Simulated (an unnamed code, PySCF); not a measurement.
Species: C₂H₄N, net charge 0, doublet state. It need not be the lowest isomer of its formula. SMILES: [CH]1CN1
Coordinates optimised at B3LYP-D3(BJ)/def2-TZVP (unnamed code):
```xyz
7

C     -0.0457    -0.3973     0.7584
N     -0.0607     0.8215     0.0893
C     -0.0971    -0.4379    -0.7019
H      0.8098     1.3463     0.0624
H     -1.0327    -0.6156    -1.2183
H      0.7108    -0.7482     1.4482
H      0.7934    -0.7221    -1.2562
```
Charge 0, spin multiplicity 2.

Wanted: atomisation energy (electronic, to ground-state atoms), in eV. Valence correlation only, unless marked. Open shells are spin-unrestricted. Spin-orbit coupling is left out. No relativistic terms. The coupled-cluster limit lacks core correlation, which all-electron functionals hold. Basis-set limits of correlation are two-point, X^-3; Hartree-Fock from the larger set. The bracket is a focal-point correction in the basis named.

| level | program | atomisation energy (eV) |
|---|---|---|
| SVWN5/def2-TZVPD | unnamed code | (withheld) |
| PBE-D4/def2-TZVPD | unnamed code + dftd4 | (withheld) |
| BLYP-D4/def2-TZVPD | unnamed code + dftd4 | 26.68 |
| PBE0-D4/def2-TZVP | unnamed code + dftd4 | 26.81 |
| BHLYP-D3(BJ)/def2-TZVPD | unnamed code + dftd3 | 25.54 |
| TPSSh-D3(BJ)/def2-TZVPD | PySCF + dftd3 | 26.75 |
| TPSSh/def2-TZVPD | PySCF | 26.65 |
| r2SCAN0-D4/def2-TZVPD | unnamed code + dftd4 | 26.10 |
| MN15-D3(BJ)/def2-TZVPD | PySCF + dftd3 | (withheld) |
| LC-wPBE-D3(BJ)/def2-TZVPD | unnamed code + dftd3 | 26.75 |
| B2GP-PLYP-D3(BJ)/def2-TZVPD | unnamed code + dftd3 | (withheld) |
| CCSD/cc-pVDZ | unnamed code | 23.59 |
| RI-MP2/CBS(cc-pVTZ,cc-pVQZ)+[CCSD(T)-MP2]/cc-pVTZ | unnamed code | 26.29 |

Problem. Some entries are withheld; supply them.

Solution. 
- SVWN5/def2-TZVPD, atomisation energy (eV): 30.94
- PBE-D4/def2-TZVPD, atomisation energy (eV): 27.53
- MN15-D3(BJ)/def2-TZVPD, atomisation energy (eV): 26.56
- B2GP-PLYP-D3(BJ)/def2-TZVPD, atomisation energy (eV): 26.02
